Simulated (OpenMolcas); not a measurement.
# LiH (SMILES [LiH]), step by step

We compute the energy (UHF/def2-SVP), then a single-point energy (CASSCF(2,2)/def2-SVP), then the energy (CASPT2(2,2)/def2-SVP), then a single-point energy (SC-NEVPT2(2,2)/def2-SVP), then a single-point energy (MRCI(2,2)/def2-SVP) of LiH. 

The results are computed with OpenMolcas 26.06.

## 1. The structure to begin with

LiH has 2 atoms, charge 0, and is taken as a singlet. As SMILES, `[LiH]`. The Li1–H2 distance was set to 3.989 Å, away from the relaxed value.

## 2. A single-point energy at UHF/def2-SVP (run 1)

The input, struct.xyz:

```xyz
2

Li     0.000000     0.000000    -2.393500
H      0.000000     0.000000     1.595700
```

The input, step1.input:

```
>>> EXPORT MOLCAS_PRINT=2

&GATEWAY
 BASLIB=$CurrDir
 COORD=struct.xyz
 BASIS=def2-SVP
 GROUP=NoSym

&SEWARD

&SCF
 UHF
 SCRAMBLE=0.25
 PRORBITALS=1 1
```

The basis set def2-SVP is read from a file made from the Basis Set Exchange's data (not shown).

Started as:

```
export MOLCAS_MEM=1860
pymolcas step1.input > step1.log
```

Output:

```text
--- Start Module: gateway ---
[...]
--- Stop Module: gateway /rc=_RC_ALL_IS_WELL_ ---
--- Start Module: seward ---
[...]
      Basis functions           14
--- Stop Module: seward /rc=_RC_ALL_IS_WELL_ ---
--- Start Module: scf ---
[...]
       Convergence after  16 Iterations
[...]
::    Total SCF energy                                 -7.9251131739
[...]
      Total spin, S                                     0.6073874045
[...]
      Total electronic charge=    4.000000
      Total            charge=   -0.000000
[...]
      Dipole Moment (debye):
      Origin of the operator (angstrom)=    0.0000    0.0000   -1.8924
                   X= -2.2723E-14               Y=  2.2905E-17               Z= -2.9260E-01           Total=  2.9260E-01
      Quadrupole Moment (debye*angstrom):
[...]
--- Stop Module: scf /rc=_RC_ALL_IS_WELL_ ---
[...]
```

Run time: 1.8 s. Hardware: 1 thread of Arm Neoverse V1, shared host; peak memory 0.37 GiB.

## 3. A single-point energy at CASSCF(2,2)/def2-SVP (run 2)

struct.xyz is that of step 2.

The input, step2.inp:

```
&gateway
  baslib=$CurrDir
  coord=struct.xyz
  basis=def2-SVP
  group=NoSym

&seward

&rasscf
  fileorb=$CurrDir/step1.UnaOrb
  spin=1
  nactel=2 0 0
  inactive=1
  ras2=2
  orblisting=Nothing
```

The basis set def2-SVP is read from a file made from the Basis Set Exchange's data (not shown).

Started as:

```
export MOLCAS_MEM=1860
pymolcas step2.inp > step2.log
```

Output:

```text
--- Start Module: gateway ---
[...]
--- Stop Module: gateway /rc=_RC_ALL_IS_WELL_ ---
--- Start Module: seward ---
[...]
      Basis functions           14
--- Stop Module: seward /rc=_RC_ALL_IS_WELL_ ---
--- Start Module: rasscf ---
[...]
      Number of active orbitals                  2
[...]
      Spin quantum number                      0.0
[...]
      Active orbitals                            2
[...]
      Number of CSFs                             3
[...]
      Number of root(s) required                 1
[...]
      Convergence after 14 iterations
[...]
      printout of CI-coefficients larger than  0.05 for root  1
      energy=      -7.927816
      conf/sym  11     Coeff  Weight
             1  20  -0.82129 0.67452
             3  02   0.57051 0.32548
      Natural orbitals and occupation numbers for root  1
      sym 1:   1.349040   0.650960
      ************************************************************************************************************************
      *                                                    Final results                                                     *
[...]
::    RASSCF root number  1 Total energy:     -7.92781619
[...]
      Total electronic charge=    4.000000
      Total            charge=   -0.000000
[...]
      Dipole Moment (debye):
      Origin of the operator (angstrom)=    0.0000    0.0000   -1.8924
                   X=  2.6081E-12               Y=  1.2092E-12               Z= -1.3000E+00           Total=  1.3000E+00
      Quadrupole Moment (debye*angstrom):
[...]
--- Stop Module: rasscf /rc=_RC_ALL_IS_WELL_ ---
[...]
```

Run time: 1.7 s. Hardware: 1 thread of Arm Neoverse V1, shared host; peak memory 0.37 GiB.

## 4. The energy at CASPT2(2,2)/def2-SVP (run 3)

struct.xyz is that of step 3.

The input, step3.inp:

```
&GATEWAY
BasLib = $CurrDir
Coord = struct.xyz
Basis = def2-SVP
Group = NoSym
&SEWARD
&RASSCF
FileOrb = $CurrDir/step2.RasOrb
Spin = 1
Nactel = 2 0 0
Inactive = 1
Ras2 = 2
OrbListing = Nothing
&CASPT2
Imaginary = 0.1
Frozen = 0
```

The basis set def2-SVP is read from a file made from the Basis Set Exchange's data (not shown).

Started as:

```
export MOLCAS_MEM=1860
pymolcas step3.inp > step3.log
```

Output:

```text
--- Start Module: gateway ---
[...]
--- Stop Module: gateway /rc=_RC_ALL_IS_WELL_ ---
[...]
      Basis functions           14
[...]
--- Start Module: rasscf ---
[...]
      Number of active orbitals                  2
[...]
      Spin quantum number                      0.0
[...]
      Active orbitals                            2
[...]
      Number of CSFs                             3
[...]
      Number of root(s) required                 1
[...]
      Convergence after  4 iterations
[...]
      printout of CI-coefficients larger than  0.05 for root  1
      energy=      -7.927816
      conf/sym  11     Coeff  Weight
             1  20  -0.82129 0.67452
             3  02   0.57051 0.32548
      Natural orbitals and occupation numbers for root  1
      sym 1:   1.349040   0.650960
      ************************************************************************************************************************
      *                                                    Final results                                                     *
[...]
::    RASSCF root number  1 Total energy:     -7.92781619
[...]
      Total electronic charge=    4.000000
      Total            charge=   -0.000000
[...]
      Dipole Moment (debye):
      Origin of the operator (angstrom)=    0.0000    0.0000   -1.8924
                   X=  2.6115E-12               Y=  1.2070E-12               Z= -1.3000E+00           Total=  1.3000E+00
      Quadrupole Moment (debye*angstrom):
[...]
--- Stop Module: rasscf /rc=_RC_ALL_IS_WELL_ ---
--- Start Module: caspt2 ---
[...]
      E2 (Variational):          -0.0029084995
      Total energy:              -7.9307246915
[...]
      Reference weight:           0.99934
[...]
::    CASPT2 Root  1     Total energy:     -7.93072469
[...]
--- Stop Module: caspt2 /rc=_RC_ALL_IS_WELL_ ---
[...]
```

Wall time 1.6 s (1 thread of Arm Neoverse V1, shared host); peak memory 0.37 GiB.

## 5. A single-point energy at SC-NEVPT2(2,2)/def2-SVP (run 4)

struct.xyz is that of step 4.

The input, step4.inp:

```
* HLi NEVPT2
>>> EXPORT MOLCAS_PRINT=2
&GATEWAY
BASLIB=$CurrDir
COORD=struct.xyz
BASIS=def2-SVP
GROUP=NoSym
&SEWARD
&RASSCF
FILEORB=$CurrDir/step2.RasOrb
SPIN=1
NACTEL=2 0 0
INACTIVE=1
RAS2=2
ORBLISTING=Nothing
&CASPT2
SC-NEVPT2
FROZEN=0
```

The basis set def2-SVP is read from a file made from the Basis Set Exchange's data (not shown).

Started as:

```
export MOLCAS_MEM=1860
pymolcas step4.inp > step4.log
```

Output:

```text
--- Start Module: gateway ---
[...]
--- Stop Module: gateway /rc=_RC_ALL_IS_WELL_ ---
[...]
      Basis functions           14
[...]
--- Start Module: rasscf ---
[...]
      Number of active orbitals                  2
[...]
      Spin quantum number                      0.0
[...]
      Active orbitals                            2
[...]
      Number of CSFs                             3
[...]
      Number of root(s) required                 1
[...]
      Convergence after  4 iterations
[...]
      printout of CI-coefficients larger than  0.05 for root  1
      energy=      -7.927816
      conf/sym  11     Coeff  Weight
             1  20  -0.82129 0.67452
             3  02   0.57051 0.32548
      Natural orbitals and occupation numbers for root  1
      sym 1:   1.349040   0.650960
      ************************************************************************************************************************
      *                                                    Final results                                                     *
[...]
::    RASSCF root number  1 Total energy:     -7.92781619
[...]
      Total electronic charge=    4.000000
      Total            charge=   -0.000000
[...]
      Dipole Moment (debye):
      Origin of the operator (angstrom)=    0.0000    0.0000   -1.8924
                   X=  2.6115E-12               Y=  1.2070E-12               Z= -1.3000E+00           Total=  1.3000E+00
      Quadrupole Moment (debye*angstrom):
[...]
--- Stop Module: rasscf /rc=_RC_ALL_IS_WELL_ ---
--- Start Module: caspt2 ---
[...]
      E2 (Variational):          -0.0028481229
[...]
      E2 (Variational):          -0.0028481189
      Total energy:              -7.9306643110
[...]
      Reference weight:           0.99941
[...]
::    SC-NEVPT2 Root  1     Total energy:     -7.93066431
[...]
--- Stop Module: caspt2 /rc=_RC_ALL_IS_WELL_ ---
[...]
```

It took 1.6 s on 1 thread of Arm Neoverse V1, shared host; peak memory 0.37 GiB.

## 6. The energy at MRCI(2,2)/def2-SVP (run 5)

struct.xyz is that of step 5.

The input, step5.input:

```
* HLi MRCI

&GATEWAY
  BASLIB = $CurrDir
  COORD = struct.xyz
  BASIS = def2-SVP
  GROUP = NoSym

&SEWARD

&RASSCF
  FILEORB = $CurrDir/step2.RasOrb
  SPIN = 1
  NACTEL = 2 0 0
  INACTIVE = 1
  RAS2 = 2
  ORBLISTING = Nothing

&MOTRA
  LUMORB
  FROZEN = 0

&GUGA
  ELECTRONS = 4
  SPIN = 1
  INACTIVE = 1
  ACTIVE = 2
  CIALL = 1

&MRCI
  SDCI
```

The basis set def2-SVP is read from a file made from the Basis Set Exchange's data (not shown).

Started as:

```
export MOLCAS_MEM=1860
pymolcas step5.input > step5.log
```

Output:

```text
--- Start Module: gateway ---
[...]
--- Stop Module: gateway /rc=_RC_ALL_IS_WELL_ ---
[...]
      Basis functions           14
[...]
      Number of active orbitals                  2
[...]
      Spin quantum number                      0.0
[...]
      Active orbitals                            2
[...]
      Number of CSFs                             3
[...]
      Number of root(s) required                 1
[...]
      Convergence after  4 iterations
[...]
      printout of CI-coefficients larger than  0.05 for root  1
      energy=      -7.927816
      conf/sym  11     Coeff  Weight
             1  20  -0.82129 0.67452
             3  02   0.57051 0.32548
      Natural orbitals and occupation numbers for root  1
      sym 1:   1.349040   0.650960
      ************************************************************************************************************************
      *                                                    Final results                                                     *
[...]
::    RASSCF root number  1 Total energy:     -7.92781619
[...]
      Dipole Moment (debye):
      Origin of the operator (angstrom)=    0.0000    0.0000   -1.8924
                   X=  2.6115E-12               Y=  1.2070E-12               Z= -1.3000E+00           Total=  1.3000E+00
      Quadrupole Moment (debye*angstrom):
[...]
--- Start Module: guga ---
[...]
--- Stop Module: guga /rc=_RC_ALL_IS_WELL_ ---
[...]
       (But an ACPF correction will be computed)
       USE THE DEFAULT ACPF G-VALUE GFAC=  0.50000000000000000
[...]
                      CI ENERGY:    -7.93111916
[...]
                ACPF CORRECTION:    -0.00000150
[...]
      Total electronic charge=    4.000000
      Total            charge=   -0.000000
[...]
     ACPF CORRECTION:     -0.00000150
[...]
  CI State   1     Total energy:     -7.93111916     QDav:     -0.00000300     QACPF:     -0.00000150
[...]
```

It took 1.8 s on 1 thread of Arm Neoverse V1, shared host; peak memory 0.37 GiB.

## 7. What came out

| quantity | value |
| --- | --- |
| run 1, UHF/def2-SVP: total energy | -7.92511 Eh |
| run 1, UHF/def2-SVP: dipole moment | 0.29 D |
| run 1, UHF/def2-SVP: HOMO energy | -5.25 eV |
| run 1, UHF/def2-SVP: LUMO energy | 0.45 eV |
| run 1, UHF/def2-SVP: HOMO–LUMO gap | 5.70 eV |
| run 1, UHF/def2-SVP: ⟨S²⟩ | 0.976 |
| run 2, CASSCF(2,2)/def2-SVP: total energy | -7.92782 Eh |
| run 2, CASSCF(2,2)/def2-SVP: dipole moment (CASSCF density) | 1.30 D |
| run 3, CASPT2(2,2)/def2-SVP: total energy | -7.93072 Eh |
| run 3, CASPT2(2,2)/def2-SVP: dipole moment (CASSCF density) | 1.30 D |
| run 4, SC-NEVPT2(2,2)/def2-SVP: total energy | -7.93066 Eh |
| run 4, SC-NEVPT2(2,2)/def2-SVP: dipole moment (CASSCF density) | 1.30 D |
| run 5, MRCI(2,2)/def2-SVP: total energy | -7.93112 Eh |
| run 5, MRCI(2,2)/def2-SVP: dipole moment (CASSCF density) | 1.30 D |

⟨S²⟩ (run 1, UHF/def2-SVP) is 0.98 where a pure singlet has 0.00: the reference is spin-contaminated.
